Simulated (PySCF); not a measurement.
ECD: `C[S@+]1CC[C@@H]1F`, [C$_{4}$H$_{8}$FS]+, charge +1

Geometry (Å), atoms numbered from 1 in this order:
```xyz
14

C     1.7793    0.0946    0.6381
S     0.8708    0.1663   -0.9184
C    -0.6107    1.1488   -0.4400
C    -1.4066   -0.0791    0.0108
C    -0.4642   -1.1255   -0.5824
F    -0.0339   -2.0648    0.2659
H     1.1099   -0.0266    1.4840
H     2.4636   -0.7497    0.5835
H     2.3530    1.0137    0.7281
H    -1.0143    1.6358   -1.3251
H    -0.3962    1.8958    0.3196
H    -1.4585   -0.1784    1.0951
H    -2.4218   -0.1298   -0.3793
H    -0.7711   -1.6017   -1.5171
```

Total charge +1.

Method: TDDFT CAM-B3LYP/aug-cc-pVDZ circular dichroism and optical rotation, one conformer, gas phase in PySCF 2.14.0. Geometry: GFN2-xTB.

(1) Assign R or S to each stereocentre.

(2) List the lowest 16 singlet excitations with oscillator and rotatory strengths.

## Answers

(1) S2 R, C5 R.

(2) Rotatory strengths R in 10⁻⁴⁰ esu² cm², velocity form and length form (origin at the centre of mass); f in length form.
| state | E (eV) | λ (nm) | f | R (velocity) | R (length) | main |
| --- | --- | --- | --- | --- | --- | --- |
| 1 | 6.56 | 189 | 0.033 | -1.7 | -1.3 | HOMO→LUMO 0.96 |
| 2 | 7.40 | 167 | 0.002 | -7.2 | -6.9 | HOMO−1→LUMO 0.57, HOMO→LUMO+1 0.38 |
| 3 | 7.71 | 161 | 0.032 | +26.3 | +26.0 | HOMO→LUMO+1 0.51, HOMO−1→LUMO 0.33 |
| 4 | 8.05 | 154 | 0.003 | -5.1 | -5.1 | HOMO−2→LUMO 0.89 |
| 5 | 8.44 | 147 | 0.012 | -12.7 | -12.5 | HOMO−1→LUMO+1 0.83 |
| 6 | 8.67 | 143 | 0.012 | -14.3 | -14.3 | HOMO−3→LUMO 0.36, HOMO→LUMO+2 0.32 |
| 7 | 8.90 | 139 | 0.190 | -19.9 | -21.0 | HOMO−3→LUMO 0.42, HOMO→LUMO+2 0.27 |
| 8 | 9.14 | 136 | 0.004 | +10.4 | +10.1 | HOMO−4→LUMO 0.87 |
| 9 | 9.27 | 134 | 0.017 | +20.6 | +20.8 | HOMO−1→LUMO+3 0.40, HOMO−1→LUMO+2 0.27 |
| 10 | 9.38 | 132 | 0.002 | -3.6 | -4.3 | HOMO→LUMO+3 0.31, HOMO→LUMO+2 0.20 |
| 11 | 9.44 | 131 | 0.023 | -21.1 | -19.4 | HOMO−2→LUMO+1 0.72 |
| 12 | 9.48 | 131 | 0.007 | -5.1 | -5.3 | HOMO−3→LUMO+1 0.66 |
| 13 | 9.67 | 128 | 0.013 | +1.6 | +1.5 | HOMO→LUMO+4 0.61, HOMO→LUMO+3 0.18 |
| 14 | 9.94 | 125 | 0.027 | -14.1 | -14.3 | HOMO−1→LUMO+2 0.43, HOMO−5→LUMO 0.30 |
| 15 | 10.01 | 124 | 0.012 | -32.9 | -32.9 | HOMO−6→LUMO 0.24, HOMO−2→LUMO+2 0.22 |
| 16 | 10.06 | 123 | 0.025 | +21.3 | +21.7 | HOMO−5→LUMO 0.30, HOMO−1→LUMO+3 0.21 |

Among the states computed, the strongest CD band (largest |R|) is state 15. The largest dissymmetry factor in size, g = 4R/(D+G), with D and G the electric and magnetic dipole strengths, is -0.042 for state 15 (velocity form, f = 0.012), among bands with |R| over 0.5. The mirror image has the same energies and oscillator strengths and all R with the opposite sign.

The PySCF run behind this (14 atoms in its input) needed 69 s of wall time on one thread of Intel Xeon Platinum 8488C, with a peak memory of 0.93 GiB. The host was shared with other jobs.
